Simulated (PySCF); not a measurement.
Species: trans-2-butenoic acid, C4H6O2.
Numbering: `[CH3:1]/[CH:2]=[CH:3]/[C:4](=[O:5])[OH:6]` (hydrogens: H7, H8, H9 on C1; H10 on C2; H11 on C3; H12 on O6)

Geometry (PBE0-D3(BJ)/def2-SVP, Å), atoms numbered from 1 in this order:
```xyz
12
C4H6O2 angstrom
C      2.011    0.280   -0.235
C      0.539    0.385   -0.048
C     -0.306   -0.653    0.010
C     -1.762   -0.522    0.194
O     -2.522   -1.458    0.252
O     -2.187    0.750    0.294
H      2.543    0.731    0.619
H      2.342   -0.762   -0.342
H      2.330    0.844   -1.127
H      0.117    1.392    0.049
H      0.041   -1.686   -0.079
H     -3.147    0.699    0.413
```

The calculation used core-valence-separated Tamm–Dancoff BHandHLYP/aug-pcX-1 (pcseg-1 on H) in PySCF, non-relativistic, gas phase, PBE0-D3(BJ)/def2-SVP geometry. No empirical shift is added; at this level the pattern usually sits a few eV under experiment.

The lowest roots of each edge with f over 0.003 (five at most, numbered afresh; weaker and dark ones are left out), with transition dipoles (au) in the frame of the coordinates:

| root | edge | E (eV) | μx | μy | μz |
| --- | --- | --- | --- | --- | --- |
| 1 | C | 282.19 | 0.0117 | -0.0050 | 0.0980 |
| 2 | C | 282.60 | 0.0095 | -0.0041 | 0.0762 |
| 3 | C | 285.02 | -0.0141 | 0.0031 | -0.1058 |
| 4 | C | 285.69 | -0.0335 | -0.0061 | 0.0037 |
| 5 | C | 286.38 | -0.0140 | 0.0471 | 0.0017 |
| 6 | O | 529.10 | -0.0075 | 0.0016 | -0.0559 |
| 7 | O | 532.72 | 0.0041 | -0.0008 | 0.0312 |
| 8 | O | 533.12 | 0.0145 | -0.0061 | -0.0022 |
| 9 | O | 533.27 | -0.0422 | 0.0043 | 0.0059 |
| 10 | O | 534.79 | 0.0019 | -0.0006 | 0.0154 |

**Question.** What are the oscillator strengths?

**Answer.** f = (2/3) ΔE |μ|², with ΔE in hartree (27.2114 eV):

```json
{"root": "1", "ΔE (Eh)": "10.3702", "|μ|² (au)": "0.009761", "f": "0.067", "core hole on": "C2"}
{"root": "2", "ΔE (Eh)": "10.3852", "|μ|² (au)": "0.005917", "f": "0.041", "core hole on": "C3"}
{"root": "3", "ΔE (Eh)": "10.4742", "|μ|² (au)": "0.011395", "f": "0.080", "core hole on": "C4"}
{"root": "4", "ΔE (Eh)": "10.4991", "|μ|² (au)": "0.001172", "f": "0.008", "core hole on": "C1"}
{"root": "5", "ΔE (Eh)": "10.5241", "|μ|² (au)": "0.002415", "f": "0.017", "core hole on": "C3"}
{"root": "6", "ΔE (Eh)": "19.4441", "|μ|² (au)": "0.003189", "f": "0.041", "core hole on": "O5"}
{"root": "7", "ΔE (Eh)": "19.5769", "|μ|² (au)": "0.000989", "f": "0.013", "core hole on": "O6"}
{"root": "8", "ΔE (Eh)": "19.5917", "|μ|² (au)": "0.000253", "f": "0.003", "core hole on": "O5"}
{"root": "9", "ΔE (Eh)": "19.5975", "|μ|² (au)": "0.001834", "f": "0.024", "core hole on": "O6"}
{"root": "10", "ΔE (Eh)": "19.6532", "|μ|² (au)": "0.000241", "f": "0.003", "core hole on": "O5"}
```

**Question.** Molecules are fixed in this frame and the field points along y. What effective strengths 3 f cos²θ do the roots have (θ between field and μ)?

**Answer.** root 1 (C2): 0.001, root 2 (C3): 0.000, root 3 (C4): 0.000, root 4 (C1): 0.001, root 5 (C3): 0.047, root 6 (O5): 0.000, root 7 (O6): 0.000, root 8 (O5): 0.001, root 9 (O6): 0.001, root 10 (O5): 0.000. Root 5 is the strongest. Averaged over all orientations cos²θ is 1/3, which gives f back.

One conformer stands for the species.

Time and hardware: the PySCF run behind this (12 atoms in its input) took 20 s of wall time on one thread (processor not recorded).
